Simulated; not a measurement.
# 1T (CdI2-type) ZrTe2: formation enthalpy by level of theory

No measured value is used here.

| level (code) | value (eV/atom) |
|---|---|
| LDA | [?] |
| PBE | -0.892 |
| PBEsol | -0.890 |
| r²SCAN | -1.070 |
| HSE06 | -1.071 |
| PBE0 | [?] |

**Question.** Complete the blanks.

**Answer.** 
- LDA, value (eV/atom): -0.899
- PBE0, value (eV/atom): -1.079

Density-functional levels without +SOC have no spin–orbit coupling, which shifts binding energies of heavy elements. LDA: LDA has no dispersion term either, though it tends to give short spacings of layers, chains or molecules. LDA, PBE, PBEsol, r²SCAN, HSE06, PBE0: the relaxation could not lower the start's symmetry, so the cell can be a saddle point above a distorted one. PBE, PBEsol, r²SCAN, HSE06, PBE0: the cell comes from a level without a dispersion term, which matters for the spacing of layers, chains or molecules. r²SCAN and HSE06 at least: tellurium, which serves as a reference, has a cell well above its measured volume. Each level is taken at its own relaxed cell. Cutoffs and k meshes differ between the levels. The program's density-functional and Hartree–Fock values are scalar-relativistic unless marked +SOC, with PAW data made under PBE.
